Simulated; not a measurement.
System: BH (charge 0, singlet). 
Coordinates optimised at B3LYP-D3(BJ)/def2-TZVP:
```
B
H 1 1.2331
```

Quantity: vertical ionisation energy (to the doublet state of charge +1; each state is the SCF solution reached for its spin; for the singlet the Hartree-Fock reference is unstable and T1 is 0.014), in eV. Valence correlation only, unless marked. UHF or UKS for open shells. No spin-orbit coupling. No relativistic terms. CBS(X,Y): correlation extrapolated as X^-3; Hartree-Fock from the larger set.

```tsv
level	program	vertical ionisation energy (eV)
SVWN5/def2-TZVPD	unnamed code	9.67
r2SCAN/def2-TZVPD	unnamed code	(withheld)
B3LYP/def2-TZVPD	unnamed code	(withheld)
PBE0/def2-TZVPD	unnamed code	9.52
CAM-B3LYP/def2-TZVPD	unnamed code	9.67
wB97M-V/def2-TZVPD	unnamed code	9.74
wB97X-V/def2-TZVPD	unnamed code	(withheld)
CCSD/aug-cc-pVDZ	unnamed code	(withheld)
CCSD/def2-SVPD	unnamed code	9.58
CCSD/def2-TZVPPD	unnamed code	9.71
CCSD/aug-cc-pVQZ	unnamed code	9.74
CCSD/def2-QZVPPD	unnamed code	9.73
CCSD(T)/CBS(aug-cc-pVTZ,aug-cc-pVQZ)	unnamed code	9.79
```

Q: Complete the blanks.

A: 
- r2SCAN/def2-TZVPD, vertical ionisation energy (eV): 9.36
- B3LYP/def2-TZVPD, vertical ionisation energy (eV): 9.70
- wB97X-V/def2-TZVPD, vertical ionisation energy (eV): 9.64
- CCSD/aug-cc-pVDZ, vertical ionisation energy (eV): 9.62
